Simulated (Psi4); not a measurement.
# UPBE/cc-pVQZ-F12 (density fitting, sweep point 3) run of CHF2 (difluoromethyl radical)

Wanted: the energy of CHF2 (difluoromethyl radical). 

Program for the calculation: Psi4 1.11.

7 further runs of the same task are left out: 7 set aside as unsound or not needed.

## Step 1: Starting point

The species is CHF2 (4 atoms), meant as a doublet with charge 0. As SMILES, `F[CH]F`. Geometry: relaxed at PBE0-D4/def2-TZVP.

Bond lengths: F1–C2 1.321 Å, C2–F3 1.321 Å, C2–H4 1.090 Å. Angles: F1–C2–F3 111.3°, F1–C2–H4 114.3°, F3–C2–H4 114.3°.

## Step 2: A single-point energy at UPBE/cc-pVQZ-F12 (density fitting, sweep point 3)

Input file job.dat:

```
memory 1600 MB

molecule m {
  0 2
  F     -1.208200     0.264600    -0.141700
  C      0.038600     0.063400     0.244400
  F      0.433100    -1.166800    -0.029600
  H      0.736500     0.838700    -0.073100
  symmetry c1
}

set globals {
  basis                cc-pVQZ-F12
  reference            uks
  puream               true
  scf_type             df
  dft_radial_points    99
  dft_spherical_points 590
  maxiter              150
}

energy('pbe')
```

Launch:

```bash
psi4 -i job.dat -o job.out -n 1
```

job.out:

```text
[...]
  Running in c1 symmetry.
[...]
  Nuclear repulsion =   70.538268333855825
[...]
  Multiplicity = 2
[...]
  Nalpha       = 13
  Nbeta        = 12
[...]
    Number of basis functions: 295
[...]
   @DF-UKS iter   1:  -238.13035429812689   -1.99481e-01   1.43830e-03 DIIS/ADIIS
[...]
   @DF-UKS iter   8:  -238.20478890984322   -3.74147e-08   1.94879e-07 DIIS
[...]
   @S^2 Observed:                7.519219776E-01
[...]
    Orbital Energies [Eh]
    ---------------------
    Alpha Occupied:
       1A    -24.301469     2A    -24.301465     3A    -10.049301
       4A     -1.195676     5A     -1.139248     6A     -0.641427
       7A     -0.525031     8A     -0.521452     9A     -0.474613
      10A     -0.401253    11A     -0.378693    12A     -0.375389
      13A     -0.191137
    Alpha Virtual:
      14A     -0.007148    15A      0.010836    16A      0.012936
      17A      0.021449    18A      0.087206    19A      0.093424
      20A      0.098773    21A      0.102472    22A      0.107102
      23A      0.109547    24A      0.118586    25A      0.132340
[...]
  @DF-UKS Final Energy:  -238.20478890984322
   => Energetics <=
    Nuclear Repulsion Energy =             70.5382683338558252
    One-Electron Energy =                -469.9423217937628579
    Two-Electron Energy =                 187.6336378362743744
    DFT Exchange-Correlation Energy =     -26.4343732862105867
    Empirical Dispersion Energy =           0.0000000000000000
    VV10 Nonlocal Energy =                  0.0000000000000000
    Total Energy =                       -238.2047889098432165
[...]
 Multipole Moments:
 ------------------------------------------------------------------------------------
     Multipole            Electronic (a.u.)      Nuclear  (a.u.)        Total (a.u.)
 ------------------------------------------------------------------------------------
 L = 1.  Multiply by 2.5417464519 to convert [e a0] to [Debye]
 Dipole X            :         -0.8574242            1.1700179            0.3125937
 Dipole Y            :         -0.9967460            1.3482436            0.3514976
 Dipole Z            :         -0.1750433            0.0857107           -0.0893326
 Magnitude           :                                                    0.4787961
[...]
```

Wall time 32 s (1 thread of Intel Xeon 6975P-C (Granite Rapids), shared host); peak memory 1.1 GiB.

## Step 3: Outcome

At UPBE/cc-pVQZ-F12 (density fitting, sweep point 3):

| quantity | value |
| --- | --- |
| total energy | -238.20479 Eh |
| dipole moment | 1.22 D |
| HOMO energy (highest over α and β) | -5.20 eV |
| LUMO energy (lowest over α and β) | -2.93 eV |
| ⟨S²⟩ | 0.752 |
